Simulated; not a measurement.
# SiH₃ (doublet): trial inputs and their diagnosis at distance H1–H2 along a hydrogen transfer = 0.836 Å

2 inputs are run for SiH₃ (doublet) as typed; the log has to tell whether the result can be used and what must change.

Program: an electronic-structure code, Gaussian basis. Level of theory: the settings change from run to run. These are calculated values, not measurements.

6 further runs of the same task are left out: 5 that didn't finish, 1 set aside as unsound or not needed.

### Step 1. What is computed

The geometry derives from fragments relaxed apart (PBE0/def2-TZVP) and kept rigid, so it is no stationary point. A hydrogen atom is moved between rigid fragments.

4 atoms, charge 0, spin multiplicity 2.

Atoms are counted from 1 here; the program's logs count them from 0.

Bond lengths: H1–H2 0.836 Å, Si3–H4 1.532 Å.

### Step 2. Attempt 1

Input file in.yaml:

```yaml
crystal:
  periodic: [false, false, false]
  atoms:
    - {symbol: H, position_ang: [-2.680936, 0.047936, 0.000000]}
    - {symbol: H, position_ang: [-1.844936, 0.047936, 0.000000]}
    - {symbol: Si, position_ang: [0.143064, 0.047936, 0.000000]}
    - {symbol: H, position_ang: [0.539498, -1.431577, 0.000000]}
basis:
  gaussian: {orbitals: cc-pVTZ-DK}
magnetization: {spin_polarized: false, initial_magnetization: 1}
hamiltonian: {xc: pbe}
correlation: {method: fic_mrcisd_q, electrons: outside_noble_gas, active_space: {window: {electrons: 3, orbitals: 3}}}
```

Command:

```console
$ dft run in.yaml --threads 1 --pin off --events-out ev --progress --plain --max-ram 2393MiB
```

The program printed:

```text
Error: invalid value for `correlation.active_space`: it starts from restricted Hartree–Fock orbitals; set hamiltonian.xc: hf without magnetization.spin_polarized
```

It took 0.03 s on 1 thread of Arm Neoverse V2, shared host.

**Diagnosis.** The run was refused. An active space is asked on a functional's orbitals. Fix: start from Hartree-Fock.

### Step 3. Attempt 2

Input file in.yaml:

```yaml
crystal:
  periodic: [false, false, false]
  atoms:
    - {symbol: H, position_ang: [-2.680936, 0.047936, 0.000000]}
    - {symbol: H, position_ang: [-1.844936, 0.047936, 0.000000]}
    - {symbol: Si, position_ang: [0.143064, 0.047936, 0.000000]}
    - {symbol: H, position_ang: [0.539498, -1.431577, 0.000000]}
basis:
  gaussian: {orbitals: 6-31G}
magnetization: {spin_polarized: true, initial_magnetization: 1}
correlation: {method: ccsd, electrons: outside_noble_gas, diis_vectors: 12}
nroots: 3
output: {forces: true}
```

Same command.

The program printed:

```text
Error: YAML parse error: error: line 12 column 1: unknown field `nroots`, expected one of crystal, accuracy, basis, kpoints, hamiltonian, magnetization, projection, total_charge, correlation, batch, efield, external_charges, scf, relax, neb, saddle, md, ramp, phonons, dielectric, real_time, elastic, magnetic_configurations, gw, evaluate, workflow, output, checkpoint, execution
  --> <input>:12:1
   |
10 | magnetization: {spin_polarized: true, initial_magnetization: 1}
11 | correlation: {method: ccsd, electrons: outside_noble_gas, diis_ve…
12 | nroots: 3
   | ^ unknown field `nroots`, expected one of crystal, accuracy, basis, kpoints, hamiltonian, magnetization, projection, total_charge, correlation, batch, efield, external_charges, scf, relax, neb, saddle, md, ramp, phonons, dielectric, real_time, elastic, magnetic_configurations, gw, evaluate, workflow, output, checkpoint, execution
13 | output: {forces: true}
   |
```

Run time: 0.03 s. Hardware: 1 thread of Arm Neoverse V2, shared host.

Diagnosis: The run was refused. The input holds a key that the program doesn't read here. Fix: remove it or spell it as the reference does.

### Step 4. How the runs ended

```
attempt                     level    ended                                                     cause    time
      1  MRCISD+Q(3,3)/cc-pVTZ-DK  refused       an active space is asked on a functional's orbitals  0.03 s
      2         CCSD on UHF/6-31G  refused  the input holds a key that the program doesn't read here  0.03 s
```

2 refused.
